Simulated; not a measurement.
**RbSr₃: from a trial structure to a relaxed crystal**

The calculation used DFT PBE, scalar-relativistic, plane waves, PAW.

RbSr₃ was placed on the Na3As structure type (P6_3/mmc, No. 194), with Rb in place of As, Sr in place of Na, at a guessed volume.

The final relaxation ran on this input, with the default PAW datasets:

```yaml
crystal:
  lattice:
    - [6.9784411295, 0.0, 0.0]
    - [-3.4892205647, 6.043507297, 0.0]
    - [0.0, 0.0, 12.3079210957]
  atoms:
    - { symbol: Rb, position: [0.3333333333, 0.6666666667, 0.25] }
    - { symbol: Rb, position: [0.6666666667, 0.3333333333, 0.75] }
    - { symbol: Sr, position: [0.0, 0.0, 0.25] }
    - { symbol: Sr, position: [0.0, 0.0, 0.75] }
    - { symbol: Sr, position: [0.3333333333, 0.6666666667, 0.5816678112] }
    - { symbol: Sr, position: [0.6666666667, 0.3333333333, 0.0816678112] }
    - { symbol: Sr, position: [0.3333333333, 0.6666666667, 0.9183321888] }
    - { symbol: Sr, position: [0.6666666667, 0.3333333333, 0.4183321888] }
basis:
  ecutwfc: 420
kpoints:
  mp_grid: { grid: [6, 6, 4] }
hamiltonian:
  xc: pbe
scf:
  occupations: { method: gaussian, width: 0.1 }
output:
  forces: true
  stress: true
  eigenvalues: true
relax:
  adjacent_minimum: "off"
  f_tol: 0.01
  max_steps: 80
  cell: { stress_tol: 0.05 }
```

Launched as:

```bash
dft run input.yaml --threads 1 --pin off --max-ram 2560MiB --backend cpu --events-out ev --progress --plain --runs-dir out
```

The run took 75 s on 1 thread of Arm Neoverse V2 (shared host), peak memory 0.78 GiB.

The program printed at the end:

```
SCF converged after 5 iterations
Free energy (F): -27797.911639 eV
Harris-Foulkes:  -27797.911639 eV  (|F-HF|=3.64e-12)
Internal energy: -27797.860114 eV  (E = F + TS)
E sigma→0 (E₀):  -27797.885877 eV
Entropy (-TS):   -0.051526 eV (-6.441 meV/atom)
Fermi energy:    3.804211 eV
--- Per-component energies (eV) ---
  E_band       = -1107.126616
  E_kinetic    = 1824.271016
  E_local      = -6287.665124  (includes V_loc(G=0)·N_el)
  E_nonlocal   = 1566.275012
  E_hartree    = 1665.303508
  E_xc         = -1283.072817
  E_vxc        = -1222.085967  (∫ρ·V_xc dr)
  E_paw        = -21404.556942  (= ΣΔE_a)
  E_vpaw       = -318.528726  (= ΣTr[D̂ρ^β])
  E_aug_tail   = -0.000009  (compensation charges beyond the density's cutoff)
  E_ewald      = -3878.414758
  E_smearing   = -0.051526  (= −TS)
  E_closure    =  0.000000  (closes the sum)
  Σ components = -27797.911639   (vs F -27797.911639, Δ=0.00e0)
--- Forces (eV/Å), atoms counted from 1 ---
  atom   1  Rb     0.00000000     0.00000000     0.00000000
  atom   2  Rb     0.00000000     0.00000000     0.00000000
  atom   3  Sr     0.00000000     0.00000000     0.00000000
  atom   4  Sr     0.00000000     0.00000000     0.00000000
  atom   5  Sr     0.00000000     0.00000000    -0.00016508
  atom   6  Sr     0.00000000     0.00000000    -0.00016508
  atom   7  Sr     0.00000000     0.00000000     0.00016508
  atom   8  Sr     0.00000000     0.00000000     0.00016508
  max |Σ_I F_I| component: 3.70e-17 eV/Å
--- Stress (GPa, compression-positive) ---
        0.007074       0.000000       0.000000
        0.000000       0.007074       0.000000
        0.000000       0.000000      -0.003775
  P = ⅓ Tr σ = 0.0035 GPa (0.035 kbar)
--- Relaxed structure (1 steps of the walk, 1 accepted, 1 SCFs on fresh bases) ---
  F+E_penalty+E_count = -27797.91163949 eV   max|allowed force component| = 1.651e-4 eV/Å   (the final SCF, on the basis selected at the relaxed cell)
  cell:  # Å, volume = 519.0775 Å³
    - [6.978441, 0.000000, 0.0]
    - [-3.489221, 6.043507, 0.0]
    - [0.0, 0.0, 12.307921]
  atoms:
    - { symbol: Rb, position: [0.333333, 0.666667, 0.25] }
    - { symbol: Rb, position: [0.666667, 0.333333, 0.750000] }
    - { symbol: Sr, position: [0.0, 0.0, 0.25] }
    - { symbol: Sr, position: [0.0, 0.0, 0.750000] }
    - { symbol: Sr, position: [0.333333, 0.666667, 0.581668] }
    - { symbol: Sr, position: [0.666667, 0.333333, 0.081668] }
    - { symbol: Sr, position: [0.333333, 0.666667, 0.918332] }
    - { symbol: Sr, position: [0.666667, 0.333333, 0.418332] }
```

Total energies depend on the potentials used, so only differences within one code and one set of settings carry meaning.

The result has space group P6_3/mmc (No. 194). Rb is coordinated by 5 Sr at 4.03–4.08 Å and 6 Sr at 4.53 Å; Sr on Wyckoff site b (2 atoms of the primitive cell) has 3 Rb at 4.03 Å and 6 Sr at 4.53 Å; around Sr on Wyckoff site f (4 atoms of the primitive cell) lie 1 Rb at 4.08 Å, 1 Sr at 4.14 Å, 6 Sr at 4.50–4.53 Å and 3 Rb at 4.53 Å.

Against the elements it lies at 0.27 eV/atom. Formation energies are uncorrected and refer to the elements' standard structures at the same level.

The k mesh leaves about 4 meV/atom of noise in metals.

Symmetry constrained the relaxation, so the result can be a saddle point.